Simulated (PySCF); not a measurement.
A molecule has these computed properties:

| Property | Result |
|---|---|
| orbital gap (PBE/def2-TZVP, PySCF; gas phase, geometry B3LYP-D3(BJ)/def2-SVP) | 5.75 eV |
| highest occupied level (PBE/def2-TZVP, PySCF; gas phase, geometry B3LYP-D3(BJ)/def2-SVP) | -6.06 eV |
| mean static polarisability (PBE0/def2-TZVP, PySCF; gas phase, geometry B3LYP-D3(BJ)/def2-SVP) | 26.5 bohr³ |
| orbital gap (PBE/def2-TZVP, PySCF; gas phase, geometry r2SCAN-D4/def2-SVP) | 5.73 eV |
| mean static polarisability (PBE/def2-TZVP, PySCF; gas phase, geometry B3LYP-D3(BJ)/def2-SVP) | 27.6 bohr³ |
| orbital gap (HF/def2-TZVP, PySCF; gas phase, geometry r2SCAN-D4/def2-SVP) | 15.55 eV |
| dipole moment (PBE0/def2-TZVP, PySCF; gas phase, geometry B3LYP-D3(BJ)/def2-SVP) | 0.00 D |
| dipole moment (HF/def2-TZVP, PySCF; gas phase, geometry r2SCAN-D4/def2-SVP) | 0.00 D |
| mean static polarisability (PBE/def2-TZVP, PySCF; gas phase, geometry r2SCAN-D4/def2-SVP) | 27.6 bohr³ |

Question: Identify it.
A. C3H8GeO (SMILES C/C=C/[O][GeH3])
B. C3H7NOSi (SMILES C[C@H]1OC=N[SiH2]1)
C. C2F4 (SMILES FC(F)=C(F)F)
D. CH6GeOSi (SMILES C[O][Ge][SiH3])

Answer: C, C2F4 (SMILES FC(F)=C(F)F). The others differ: C3H7NOSi (SMILES C[C@H]1OC=N[SiH2]1) has dipole moment 2.05 D (PBE0/def2-TZVP, PySCF) and mean static polarisability 68.2 bohr³ (PBE0/def2-TZVP, PySCF); C3H8GeO (SMILES C/C=C/[O][GeH3]) has orbital gap 12.08 eV (HF/def2-TZVP, PySCF; gas phase, geometry B3LYP-D3(BJ)/def2-SVP) and highest occupied level -5.08 eV (PBE/def2-TZVP, PySCF); CH6GeOSi (SMILES C[O][Ge][SiH3]) has orbital gap 8.88 eV (HF/def2-TZVP, PySCF; gas phase, geometry B3LYP-D3(BJ)/def2-SVP) and highest occupied level -5.33 eV (PBE/def2-TZVP, PySCF).
